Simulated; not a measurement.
in.yaml

```yaml
crystal:
  periodic: [false, false, false]
  atoms:
    - {symbol: Ge, position_ang: [0.000000, -0.038588, 0.000000]}
    - {symbol: H, position_ang: [0.000000, 1.390494, -1.445198]}
    - {symbol: H, position_ang: [0.000000, 1.390489, 1.445204]}
basis:
  gaussian: {orbitals: def2-SVP}
magnetization: {spin_polarized: true, initial_magnetization: 0}
hamiltonian: {xc: {name: B3LYP}}
correlation: {method: ccsd_t, electrons: valence}
output: {forces: true}
```

```sh
$ dft run in.yaml --threads 1 --pin off --events-out ev --progress --plain --max-ram 2393MiB
```

The program prints:

```
418 factors; integrals over basis functions are off by at most 1.3e-3 eV
mean field evaluation 1: about -56540.9637 eV, gradient 1.2e1 eV
mean field evaluation 2: about -56540.9762 eV, gradient 1.2e1 eV
mean field evaluation 4: about -56542.0296 eV, gradient 7.4e-1 eV
mean field evaluation 8: about -56542.0331 eV, gradient 3.9e-3 eV
mean field evaluation 16: about -56541.8676 eV, gradient 1.6e0 eV
mean field -56542.03310784 eV, -2077.8813911465 hartree, gradient 2.0e-6 eV, S^2 0.000000; 2 other end points of the search recorded, 0 dependent functions left out
9 core orbitals not correlated: weight in the atoms' cores, before any rotation towards them, 1.000 or more for the frozen orbitals, at most 0.000 for the correlated occupied ones
reference -56494.42578484 eV, -2076.1318542958 hartree; 8, 8 occupied and 25, 25 virtual orbitals, 418 factors
second order -6.30378363 eV of doubles, -0.34354102 eV of singles
cycle   1  -6.44243947 eV  change    1.9e-1 eV  update   8.5e-2
cycle   2  -6.80726874 eV  change   -3.6e-1 eV  update   3.5e-2
cycle   3  -6.86344477 eV  change   -5.6e-2 eV  update   1.6e-2
cycle   4  -6.86532387 eV  change   -1.9e-3 eV  update   4.0e-3
cycle   5  -6.86570877 eV  change   -3.8e-4 eV  update   1.1e-3
cycle   6  -6.86518283 eV  change    5.3e-4 eV  update   4.7e-4
cycle   7  -6.86515910 eV  change    2.4e-5 eV  update   1.5e-4
cycle   8  -6.86523573 eV  change   -7.7e-5 eV  update   4.8e-5
cycle   9  -6.86524204 eV  change   -6.3e-6 eV  update   1.4e-5
cycle  10  -6.86523794 eV  change    4.1e-6 eV  update   4.3e-6
cycle  11  -6.86523883 eV  change   -8.8e-7 eV  update   1.4e-6
cycle  12  -6.86523820 eV  change    6.3e-7 eV  update   3.9e-7
perturbative correction -0.22673281 eV, -0.0083322770 hartree
the calculation of the forces begins
Total energy: -56501.51775585 eV, -2076.3924794233 hartree
Atom 0 at     0.000000    -0.038588     0.000000 Å, force    -0.000000     3.407457     0.000006 eV/Å
Atom 1 at     0.000000     1.390494    -1.445198 Å, force     0.000000    -1.703732     1.743017 eV/Å
Atom 2 at     0.000000     1.390489     1.445204 Å, force    -0.000000    -1.703726    -1.743024 eV/Å
Dipole moment:    -0.000000    -0.301063    -0.000001 e Å
```

Forces (eV/Å):
```
Ge   0.000  3.407  0.000
H    0.000 -1.704  1.743
H    0.000 -1.704 -1.743
```

Ran on 1 thread of Intel Xeon Platinum 8259CL, shared host: 5.5 s wall, 0.15 GiB peak host memory.
